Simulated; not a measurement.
**Nudged elastic band run: ClH4OSi**

Input file:

```yaml
crystal:
  periodic: [false, false, false]
  atoms:
    - { symbol: Si, position_ang: [0.00638, -0.036759, -0.033287] }
    - { symbol: H, position_ang: [-0.003273, 0.018568, 1.57316] }
    - { symbol: H, position_ang: [1.410383, 0.05724, -0.471046] }
    - { symbol: O, position_ang: [-0.788419, 1.264749, -0.654843] }
    - { symbol: H, position_ang: [-1.745237, 1.322579, -0.543937] }
    - { symbol: H, position_ang: [-0.630956, -1.329861, -0.375649] }
    - { symbol: Cl, position_ang: [-0.100177, 0.023084, 3.282] }
magnetization:
  spin_polarized: true
  initial_magnetization: 1
basis:
  gaussian: { orbitals: def2-mTZVP }
hamiltonian:
  xc: b3lyp
neb:
  order_check: false
  images: 7
  f_tol: 0.05
  max_iterations: 60
  final_atoms:
    - { symbol: Si, position_ang: [-0.00180033, -0.02595066, -0.17807412] }
    - { symbol: H, position_ang: [-0.00032635, 0.00429021, 2.17610049] }
    - { symbol: H, position_ang: [1.3952591, 0.06557719, -0.66164086] }
    - { symbol: O, position_ang: [-0.79895668, 1.28327398, -0.80913432] }
    - { symbol: H, position_ang: [-1.75870847, 1.32287183, -0.71168588] }
    - { symbol: H, position_ang: [-0.64738035, -1.31565537, -0.55407581] }
    - { symbol: Cl, position_ang: [-0.0393859, -0.01480718, 3.51490849] }
  initial_path:
    images:
      - { positions_ang: [[0.00638, -0.036759, -0.033287], [-0.003273, 0.018568, 1.57316], [1.410383, 0.05724, -0.471046], [-0.788419, 1.264749, -0.654843], [-1.745237, 1.322579, -0.543937], [-0.630956, -1.329861, -0.375649], [-0.100177, 0.023084, 3.282]] }
      - { positions_ang: [[0.00469024, -0.02794758, -0.02484788], [-0.00231418, 0.01493639, 1.60748505], [1.4018254, 0.04186275, -0.47490499], [-0.7890187, 1.2906212, -0.63186927], [-1.74616188, 1.27631798, -0.60397085], [-0.64555752, -1.29587037, -0.40210685], [-0.07476236, 0.01967963, 3.30661279]] }
      - { positions_ang: [[0.00300048, -0.01913616, -0.01640876], [-0.00135537, 0.01130479, 1.6418101], [1.3932678, 0.0264855, -0.47876398], [-0.7896184, 1.31649339, -0.60889553], [-1.74708675, 1.23005696, -0.6640047], [-0.66015904, -1.26187974, -0.42856471], [-0.04934772, 0.01627527, 3.33122557]] }
      - { positions_ang: [[0.00131071, -0.01032475, -0.00796963], [-0.00039655, 0.00767318, 1.67613516], [1.3847102, 0.01110825, -0.48262296], [-0.7902181, 1.34236559, -0.5859218], [-1.74801163, 1.18379594, -0.72403856], [-0.67476056, -1.22788911, -0.45502256], [-0.02393308, 0.0128709, 3.35583836]] }
      - { positions_ang: [[-0.00037905, -0.00151333, 0.00046949], [0.00056227, 0.00404158, 1.71046021], [1.3761526, -0.004269, -0.48648195], [-0.7908178, 1.36823778, -0.56294806], [-1.7489365, 1.13753492, -0.78407241], [-0.68936208, -1.19389848, -0.48148042], [0.00148156, 0.00946654, 3.38045114]] }
      - { positions_ang: [[-0.00073437, -0.00762266, -0.04416641], [0.00034011, 0.00410374, 1.82687028], [1.38092923, 0.01319254, -0.53027168], [-0.79285252, 1.34699683, -0.62449463], [-1.7513795, 1.18386914, -0.76597578], [-0.67886665, -1.22433771, -0.49962926], [-0.0087353, 0.00339811, 3.41406548]] }
      - { positions_ang: [[-0.00108969, -0.01373199, -0.08880231], [0.00011796, 0.0041659, 1.94328035], [1.38570585, 0.03065409, -0.57406141], [-0.79488724, 1.32575588, -0.68604119], [-1.75382249, 1.23020337, -0.74787914], [-0.66837122, -1.25477693, -0.51777811], [-0.01895217, -0.00267032, 3.44767982]] }
      - { positions_ang: [[-0.00144501, -0.01984132, -0.13343822], [-0.0001042, 0.00422805, 2.05969042], [1.39048248, 0.04811564, -0.61785113], [-0.79692196, 1.30451493, -0.74758775], [-1.75626548, 1.2765376, -0.72978251], [-0.65787579, -1.28521615, -0.53592696], [-0.02916904, -0.00873875, 3.48129416]] }
      - { positions_ang: [[-0.00180033, -0.02595066, -0.17807412], [-0.00032635, 0.00429021, 2.17610049], [1.3952591, 0.06557719, -0.66164086], [-0.79895668, 1.28327398, -0.80913432], [-1.75870847, 1.32287183, -0.71168588], [-0.64738035, -1.31565537, -0.55407581], [-0.0393859, -0.01480718, 3.51490849]] }
```

Run as:

```bash
$ dft run input.yaml --threads 2 --pin off --max-ram 3072MiB --backend cpu --events-out ev --progress --plain --runs-dir out
```

Output, in part (warnings, iteration lines, the closing report on the highest movable image, with atoms numbered from 0):

```
NEB end point (image 0): max|allowed force component| = 2.605e-2 eV/Å (the criterion of neb.relax_end_points is 1.000e-2)
NEB end point (image 8): max|allowed force component| = 2.650e-2 eV/Å (the criterion of neb.relax_end_points is 1.000e-2)
NEB iter   1: max|band force component| = 1.661e0 eV/Å  barrier→ = 0.1589 eV  barrier← = 0.1279 eV  Δτ_max = 0.1977 Å  (263 SCF iters)
NEB iter   2: max|band force component| = 7.772e-1 eV/Å  barrier→ = 0.0614 eV  barrier← = 0.0303 eV  Δτ_max = 0.1550 Å  (228 SCF iters)
NEB iter   3: max|band force component| = 7.105e-1 eV/Å  barrier→ = 0.0950 eV  barrier← = 0.0639 eV  Δτ_max = 0.2000 Å  (228 SCF iters)
NEB iter   4: max|band force component| = 2.080e0 eV/Å  barrier→ = 0.1967 eV  barrier← = 0.1656 eV  Δτ_max = 0.1007 Å  (225 SCF iters)
NEB iter   5: max|band force component| = 7.056e-1 eV/Å  barrier→ = 0.0751 eV  barrier← = 0.0441 eV  Δτ_max = 0.0947 Å  (223 SCF iters)
NEB iter   6: max|band force component| = 3.076e-1 eV/Å  barrier→ = 0.0530 eV  barrier← = 0.0219 eV  CI = image 4  Δτ_max = 0.1587 Å  (221 SCF iters)
NEB iter   7: max|band force component| = 1.396e-1 eV/Å  barrier→ = 0.0417 eV  barrier← = 0.0107 eV  CI = image 4  Δτ_max = 0.0332 Å  (222 SCF iters)
NEB iter   8: max|band force component| = 7.136e-2 eV/Å  barrier→ = 0.0403 eV  barrier← = 0.0092 eV  CI = image 4  Δτ_max = 0.0253 Å  (207 SCF iters)
NEB iter   9: max|band force component| = 4.910e-2 eV/Å  barrier→ = 0.0395 eV  barrier← = 0.0085 eV  CI = image 4  Δτ_max = 0.0000 Å  (411 SCF iters)
Total energy: -22514.20421485 eV, -827.3817442201 hartree
Atom 0 at    -0.011148    -0.019482    -0.070263 Å, force    -0.017039     0.008184    -0.002364 eV/Å
Atom 1 at    -0.025605     0.018046     1.861117 Å, force     0.008672     0.001089    -0.029763 eV/Å
Atom 2 at     1.401619     0.069089    -0.493476 Å, force     0.003899     0.003603    -0.011221 eV/Å
Atom 3 at    -0.794181     1.277097    -0.732226 Å, force     0.008124    -0.012093     0.011119 eV/Å
Atom 4 at    -1.756608     1.320683    -0.666241 Å, force     0.006512    -0.003126     0.003043 eV/Å
Atom 5 at    -0.648811    -1.316415    -0.417705 Å, force    -0.000415    -0.000912    -0.004368 eV/Å
Atom 6 at    -0.016565    -0.029416     3.295191 Å, force    -0.009753     0.003254     0.033555 eV/Å
Dipole moment:    -0.265112    -0.063493    -0.617920 e Å
```

The forces met the threshold. A vibrational analysis at the climbing image gives one clearly imaginary mode, 156i cm⁻¹: a first-order saddle point.

Final band (atoms are numbered from 1 in the order of the input):

```tsv
image	path coordinate (Å)	energy (eV)	Si1–H2 (Å)
0	0.00	0.000	1.61
1	0.11	0.001	1.61
2	0.22	0.014	1.69
3	0.32	0.033	1.81
4	0.43	0.039	1.93
5	0.55	0.038	2.05
6	0.67	0.034	2.15
7	0.79	0.032	2.25
8	0.91	0.031	2.35
```

The run took 2.7 min on 2 threads of Intel(R) Xeon(R) Platinum 8259CL CPU @ 2.50GHz (Skylake/Cascade Lake), on a shared host, peak memory 0.22 GiB.
